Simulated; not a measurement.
# Nudged elastic band run: C3H4F

Input:

```yaml
crystal:
  periodic: [false, false, false]
  atoms:
    - { symbol: C, position_ang: [-0.180309, 1.403021, -0.691853] }
    - { symbol: C, position_ang: [-0.179508, 0.09493, -0.547648] }
    - { symbol: C, position_ang: [0.314618, -0.610811, 0.7422] }
    - { symbol: F, position_ang: [-0.734794, -1.245701, 1.409132] }
    - { symbol: H, position_ang: [-0.476745, 2.101588, -1.491561] }
    - { symbol: H, position_ang: [-0.554785, -0.595062, -1.330435] }
    - { symbol: H, position_ang: [0.802019, 0.155165, 1.39965] }
    - { symbol: H, position_ang: [1.101705, -1.36023, 0.454815] }
magnetization:
  spin_polarized: true
  initial_magnetization: 1
basis:
  gaussian: { orbitals: STO-3G }
hamiltonian:
  xc: lda
neb:
  order_check: false
  images: 7
  f_tol: 0.05
  max_iterations: 60
  final_atoms:
    - { symbol: C, position_ang: [0.43855502, 0.92462794, -0.76297143] }
    - { symbol: C, position_ang: [-0.37429202, -0.08112748, -0.27943958] }
    - { symbol: C, position_ang: [-0.10329825, -0.81340047, 0.89381258] }
    - { symbol: F, position_ang: [-0.92421859, -1.79301044, 1.33170835] }
    - { symbol: H, position_ang: [0.1877842, 1.4677663, -1.68078727] }
    - { symbol: H, position_ang: [-1.29203408, -0.34552429, -0.82901589] }
    - { symbol: H, position_ang: [0.79938467, -0.62415661, 1.51132643] }
    - { symbol: H, position_ang: [1.36032004, 1.20772505, -0.24033319] }
  initial_path:
    images:
      - { positions_ang: [[-0.180309, 1.403021, -0.691853], [-0.179508, 0.09493, -0.547648], [0.314618, -0.610811, 0.7422], [-0.734794, -1.245701, 1.409132], [-0.476745, 2.101588, -1.491561], [-0.554785, -0.595062, -1.330435], [0.802019, 0.155165, 1.39965], [1.101705, -1.36023, 0.454815]] }
      - { positions_ang: [[-0.12629516, 1.3014146, -0.7496353], [-0.21922147, 0.0439617, -0.51666027], [0.29838272, -0.63549643, 0.75111522], [-0.66974109, -1.34787888, 1.38329887], [-0.29426823, 2.07163521, -1.46252441], [-0.68927671, -0.61806102, -1.2280527], [0.72386221, 0.12485304, 1.44301174], [1.06875875, -0.99752822, 0.32374684]] }
      - { positions_ang: [[-0.07228133, 1.19980821, -0.8074176], [-0.25893495, -0.00700661, -0.48567255], [0.28214745, -0.66018187, 0.76003045], [-0.60468819, -1.45005677, 1.35746574], [-0.11179147, 2.04168243, -1.43348781], [-0.82376842, -0.64106004, -1.12567039], [0.64570541, 0.09454109, 1.48637347], [1.03581249, -0.63482644, 0.19267869]] }
      - { positions_ang: [[-0.01826749, 1.09820181, -0.8651999], [-0.29864842, -0.05797491, -0.45468482], [0.26591217, -0.6848673, 0.76894567], [-0.53963528, -1.55223465, 1.33163262], [0.0706853, 2.01172964, -1.40445122], [-0.95826012, -0.66405906, -1.02328809], [0.56754862, 0.06422913, 1.52973521], [1.00286624, -0.27212466, 0.06161053]] }
      - { positions_ang: [[0.03574634, 0.99659541, -0.9229822], [-0.3383619, -0.10894321, -0.42369709], [0.24967689, -0.70955274, 0.77786089], [-0.47458238, -1.65441253, 1.30579949], [0.25316207, 1.98177685, -1.37541462], [-1.09275183, -0.68705809, -0.92090578], [0.48939182, 0.03391718, 1.57309694], [0.96991998, 0.09057712, -0.06945762]] }
      - { positions_ang: [[0.13644851, 0.97860354, -0.88297951], [-0.34734443, -0.10198928, -0.38763271], [0.16143311, -0.73551467, 0.80684881], [-0.58699143, -1.68906201, 1.3122767], [0.2368176, 1.85327422, -1.45175778], [-1.14257239, -0.60167464, -0.89793331], [0.56689003, -0.13060127, 1.55765431], [1.06752, 0.36986411, -0.11217651]] }
      - { positions_ang: [[0.23715068, 0.96061167, -0.84297682], [-0.35632696, -0.09503535, -0.35156833], [0.07318932, -0.7614766, 0.83583673], [-0.69940048, -1.72371149, 1.31875392], [0.22047313, 1.72477158, -1.52810094], [-1.19239295, -0.51629119, -0.87496084], [0.64438825, -0.29511972, 1.54221168], [1.16512001, 0.64915109, -0.15489541]] }
      - { positions_ang: [[0.33785285, 0.94261981, -0.80297412], [-0.36530949, -0.08808142, -0.31550395], [-0.01505446, -0.78743854, 0.86482466], [-0.81180953, -1.75836096, 1.32523114], [0.20412867, 1.59626894, -1.6044441], [-1.24221351, -0.43090774, -0.85198837], [0.72188646, -0.45963816, 1.52676905], [1.26272002, 0.92843807, -0.1976143]] }
      - { positions_ang: [[0.43855502, 0.92462794, -0.76297143], [-0.37429202, -0.08112748, -0.27943958], [-0.10329825, -0.81340047, 0.89381258], [-0.92421859, -1.79301044, 1.33170835], [0.1877842, 1.4677663, -1.68078727], [-1.29203408, -0.34552429, -0.82901589], [0.79938467, -0.62415661, 1.51132643], [1.36032004, 1.20772505, -0.24033319]] }
```

Run as:

```bash
$ dft run input.yaml --threads 1 --pin off --max-ram 2048MiB --backend cpu --events-out ev --progress --plain --runs-dir out
```

Output, in part (warnings, iteration lines, the closing report on the highest movable image, with atoms numbered from 0):

```
NEB end point (image 0): max|allowed force component| = 1.696e-2 eV/Å (the criterion of neb.relax_end_points is 1.000e-2)
NEB end point (image 8): max|allowed force component| = 9.887e-3 eV/Å (the criterion of neb.relax_end_points is 1.000e-2)
NEB iter   1: max|band force component| = 9.998e0 eV/Å  barrier→ = 5.9292 eV  barrier← = 7.9147 eV  Δτ_max = 0.1946 Å  (311 SCF iters)
NEB iter   2: max|band force component| = 4.312e0 eV/Å  barrier→ = 4.0542 eV  barrier← = 6.0397 eV  Δτ_max = 0.1745 Å  (242 SCF iters)
NEB iter   3: max|band force component| = 2.352e0 eV/Å  barrier→ = 3.2083 eV  barrier← = 5.1938 eV  Δτ_max = 0.2000 Å  (225 SCF iters)
NEB iter   4: max|band force component| = 2.138e0 eV/Å  barrier→ = 2.2960 eV  barrier← = 4.2815 eV  Δτ_max = 0.1952 Å  (214 SCF iters)
NEB iter   5: max|band force component| = 1.791e0 eV/Å  barrier→ = 1.6067 eV  barrier← = 3.5922 eV  Δτ_max = 0.1981 Å  (208 SCF iters)
NEB iter   6: max|band force component| = 1.206e0 eV/Å  barrier→ = 0.8580 eV  barrier← = 2.8434 eV  Δτ_max = 0.1983 Å  (211 SCF iters)
NEB iter   7: max|band force component| = 9.143e-1 eV/Å  barrier→ = 0.4624 eV  barrier← = 2.4479 eV  Δτ_max = 0.1822 Å  (211 SCF iters)
NEB iter   8: max|band force component| = 7.704e-1 eV/Å  barrier→ = 0.6588 eV  barrier← = 2.6443 eV  Δτ_max = 0.2000 Å  (204 SCF iters)
NEB iter   9: max|band force component| = 2.638e0 eV/Å  barrier→ = 0.7027 eV  barrier← = 2.6882 eV  CI = image 5  Δτ_max = 0.1989 Å  (197 SCF iters)
NEB iter  10: max|band force component| = 9.218e-1 eV/Å  barrier→ = 1.1483 eV  barrier← = 3.1338 eV  CI = image 5  Δτ_max = 0.2000 Å  (204 SCF iters)
NEB iter  11: max|band force component| = 7.299e-1 eV/Å  barrier→ = 1.1567 eV  barrier← = 3.1421 eV  CI = image 5  Δτ_max = 0.0999 Å  (206 SCF iters)
NEB iter  12: max|band force component| = 3.869e-1 eV/Å  barrier→ = 1.0977 eV  barrier← = 3.0832 eV  CI = image 5  Δτ_max = 0.0913 Å  (190 SCF iters)
NEB iter  13: max|band force component| = 2.189e-1 eV/Å  barrier→ = 1.0961 eV  barrier← = 3.0816 eV  CI = image 5  Δτ_max = 0.0682 Å  (181 SCF iters)
NEB iter  14: max|band force component| = 7.328e-2 eV/Å  barrier→ = 1.0956 eV  barrier← = 3.0810 eV  CI = image 5  Δτ_max = 0.0059 Å  (175 SCF iters)
NEB iter  15: max|band force component| = 4.101e-2 eV/Å  barrier→ = 1.0951 eV  barrier← = 3.0805 eV  CI = image 5  Δτ_max = 0.0000 Å  (324 SCF iters)
Total energy: -5761.77633587 eV, -211.7413748709 hartree
Atom 0 at     0.386681     0.777406    -0.903854 Å, force    -0.040710     0.001925    -0.020826 eV/Å
Atom 1 at    -0.609652     0.028216    -0.415896 Å, force    -0.018060    -0.030166     0.020302 eV/Å
Atom 2 at     0.150545    -0.517824     0.796395 Å, force     0.021730     0.004184     0.013121 eV/Å
Atom 3 at     0.368957    -1.866401     0.915293 Å, force     0.005210     0.008654    -0.008407 eV/Å
Atom 4 at     0.459829     1.476310    -1.761397 Å, force     0.030153     0.004477     0.007969 eV/Å
Atom 5 at    -1.653526    -0.139267    -0.717731 Å, force     0.005684     0.015565    -0.014268 eV/Å
Atom 6 at    -0.110526    -0.048789     1.781491 Å, force    -0.007692     0.001959     0.009596 eV/Å
Atom 7 at     1.099892     0.233250     0.249999 Å, force     0.003686    -0.006597    -0.007486 eV/Å
Dipole moment:    -0.071830     0.040194     0.074371 e Å
```

It converged. The profile has 2 maxima (images 2, 5) with wells between them (image 3): this band takes more than one step, which may be the mechanism or a detour left from its start path. Neighbouring images differ by up to 2.1 eV, so the band resolves the path poorly. A vibrational analysis at the climbing image gives one clearly imaginary mode, 1783i cm⁻¹: a first-order saddle point. Limits of this set-up: minimal basis.

Final band (atoms are numbered from 1 in the order of the input):

```tsv
image	path coordinate (Å)	energy (eV)	C3–H8 (Å)	C1–H8 (Å)
0	0.00	0.00	1.12	3.25
1	0.75	0.03	1.13	3.06
2	1.51	0.07	1.12	2.86
3	2.26	0.04	1.12	2.70
4	3.02	0.14	1.12	2.28
5	3.77	1.10	1.33	1.46
6	4.63	-0.96	2.33	1.10
7	5.48	-1.62	2.58	1.10
8	6.34	-1.99	2.74	1.10
```

The run took 92 s on 1 thread of Arm Neoverse V2, with other jobs on the host, peak memory 0.087 GiB.
